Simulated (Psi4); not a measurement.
# SiHF (SMILES F[SiH]): FNO-CCSD(T)/6-31G(d) (spherical functions, occ tolerance 0.0003, sweep point 2)

Aim: the energy change on altering one bond length of SiHF at FNO-CCSD(T)/6-31G* (spherical functions, occ tolerance 0.0003, sweep point 2), from 2 runs. 

The results are computed with Psi4 1.11.

### Step 1. Starting point

The species is SiHF (3 atoms), meant as a singlet with charge 0. As SMILES, `F[SiH]`. Geometry: relaxed at PBE0-D4/def2-TZVP.

Bond lengths: F1–Si2 1.612 Å, Si2–H3 1.541 Å. Angles: F1–Si2–H3 96.3°.

### Step 2. The energy at FNO-CCSD(T)/6-31G(d) (spherical functions, occ tolerance 0.0003, sweep point 2)

fhsi.dat

```
memory 1.6 GB

molecule geom {
  F     -1.090200     0.024400    -0.602300
  Si     0.186800     0.629400     0.173800
  H      0.892400    -0.718600     0.415300
  symmetry c1
}

set puream true
set scf_type pk
set num_frozen_docc 6
set occ_tolerance 0.0003

e, wfn = energy("fno-ccsd(t)/6-31G*", return_wfn=True)
```

Launch:

```console
$ psi4 -i fhsi.dat -o fhsi.out -n 1
```

fhsi.out:

```text
[...]
  Running in c1 symmetry.
[...]
  Nuclear repulsion =   48.194575348987868
[...]
  Multiplicity = 1
[...]
  Nalpha       = 12
  Nbeta        = 12
[...]
    Number of basis functions: 34
[...]
   @RHF iter   1:  -388.89854594344087   -7.49062e-01   8.32746e-03 DIIS/ADIIS
[...]
   @RHF iter  10:  -388.92936557579583   -1.36424e-12   5.14549e-09 DIIS
[...]
    Orbital Energies [Eh]
    ---------------------
    Doubly Occupied:
       1A    -68.826854     2A    -26.281743     3A     -6.179265
       4A     -4.282047     5A     -4.281352     6A     -4.278809
       7A     -1.576702     8A     -0.748564     9A     -0.662444
      10A     -0.645572    11A     -0.560219    12A     -0.347947
[...]
  @RHF Final Energy:  -388.92936557579583
   => Energetics <=
    Nuclear Repulsion Energy =             48.1945753489878683
    One-Electron Energy =                -636.9048466032505758
    Two-Electron Energy =                 199.7809056784668371
    Total Energy =                       -388.9293655757958277
[...]
 Multipole Moments:
 ------------------------------------------------------------------------------------
     Multipole            Electronic (a.u.)      Nuclear  (a.u.)        Total (a.u.)
 ------------------------------------------------------------------------------------
 L = 1.  Multiply by 2.5417464519 to convert [e a0] to [Debye]
 Dipole X            :         -1.6573602            2.1060013            0.4486411
 Dipole Y            :          0.7717600           -0.6919729            0.0797871
 Dipole Z            :          0.0000000            0.0000000            0.0000000
 Magnitude           :                                                    0.4556806
[...]
      * MP2 total energy:                   -389.170609709173
[...]
      * MP2 total energy:                   -389.170609709173
[...]
      * MP3 total energy:                   -389.179388087868
[...]
      * CCSD total energy:                  -389.188666229755
[...]
      * CCSD(T) total energy                -389.193575073265
[...]
```

Run time: 3.3 s. Hardware: 1 thread of Intel Xeon Platinum 8259CL at 2.50GHz (Skylake/Cascade Lake), shared host; peak memory 0.2 GiB.

### Step 3. The distorted shape

input.inp

```
memory 1600 mb

molecule geom {
  0 1
  F     -1.728738    -0.278118    -0.990373
  Si     0.186800     0.629400     0.173800
  H      0.892400    -0.718600     0.415300
  symmetry c1
}

set basis 6-31G*
set puream true
set scf_type pk
set num_frozen_docc 6
set occ_tolerance 0.0003

result, w = energy("fno-ccsd(t)", return_wfn=True)
```

Launch:

```console
$ psi4 input.inp input.out -n 1
```

input.out:

```text
[...]
  Running in c1 symmetry.
[...]
  Nuclear repulsion =   33.964543371920776
[...]
  Multiplicity = 1
[...]
  Nalpha       = 12
  Nbeta        = 12
[...]
    Number of basis functions: 34
[...]
   @RHF iter   1:  -388.69686745660943   -1.01795e+00   1.36298e-02 DIIS/ADIIS
[...]
   @RHF iter  12:  -388.79870200858795   -8.64020e-12   8.10074e-09 DIIS
[...]
    Orbital Energies [Eh]
    ---------------------
    Doubly Occupied:
       1A    -68.905676     2A    -26.125563     3A     -6.252798
       4A     -4.354070     5A     -4.352208     6A     -4.351010
       7A     -1.357540     8A     -0.689018     9A     -0.476419
      10A     -0.465222    11A     -0.455097    12A     -0.400705
[...]
  @RHF Final Energy:  -388.79870200858795
   => Energetics <=
    Nuclear Repulsion Energy =             33.9645433719207759
    One-Electron Energy =                -609.1558390840034463
    Two-Electron Energy =                 186.3925937034947538
    Total Energy =                       -388.7987020085879522
[...]
 Multipole Moments:
 ------------------------------------------------------------------------------------
     Multipole            Electronic (a.u.)      Nuclear  (a.u.)        Total (a.u.)
 ------------------------------------------------------------------------------------
 L = 1.  Multiply by 2.5417464519 to convert [e a0] to [Debye]
 Dipole X            :         -0.5235633            2.8150479            2.2914846
 Dipole Y            :          1.1292225           -0.4033263            0.7258961
 Dipole Z            :         -0.0000000            0.0000000           -0.0000000
 Magnitude           :                                                    2.4037111
[...]
      * MP2 total energy:                   -389.052002541657
[...]
      * MP2 total energy:                   -389.052002541657
[...]
      * MP3 total energy:                   -389.056741314973
[...]
      * CCSD total energy:                  -389.070894979889
[...]
      * CCSD(T) total energy                -389.079146221205
[...]
```

Run time: 3.3 s. Hardware: 1 thread of Intel Xeon Platinum 8259CL at 2.50GHz (Skylake/Cascade Lake), shared host; peak memory 0.2 GiB.

### Step 4. Outcome

Level: FNO-CCSD(T)/6-31G* (spherical functions, occ tolerance 0.0003, sweep point 2), 6 core orbitals frozen.

```
                                                          quantity          value
                                         first shape: total energy  -389.19358 Eh
                  first shape: HOMO energy (Hartree–Fock orbitals)       -9.47 eV
                  first shape: LUMO energy (Hartree–Fock orbitals)        0.69 eV
                first shape: HOMO–LUMO gap (Hartree–Fock orbitals)       10.16 eV
          first shape: correlation energy (6 core orbitals frozen)     -264.2 mEh
                                       first shape: (T) correction      -4.91 mEh
                                        first shape: T1 diagnostic          0.016
                                     distorted shape: total energy  -389.07915 Eh
              distorted shape: HOMO energy (Hartree–Fock orbitals)      -10.90 eV
              distorted shape: LUMO energy (Hartree–Fock orbitals)       -0.91 eV
            distorted shape: HOMO–LUMO gap (Hartree–Fock orbitals)        9.99 eV
      distorted shape: correlation energy (6 core orbitals frozen)     -280.4 mEh
                                   distorted shape: (T) correction      -8.25 mEh
                                    distorted shape: T1 diagnostic          0.036
energy change with the F1–Si2 bond stretched from 1.612 to 2.418 Å       3.114 eV
```

In words: With the F1–Si2 bond stretched from 1.612 to 2.418 Å the energy rises by 3.11 eV (72 kcal/mol). The first shape isn't relaxed at this level, so the change isn't measured from a minimum. A restricted reference can't describe the breaking bond well at this length. The triples (first shape) make up 1.9 % of the correlation energy. The T1 diagnostic (distorted shape) of 0.036 is above the customary mark for such species, so a single reference may not serve. The triples (distorted shape) make up 2.9 % of the correlation energy.
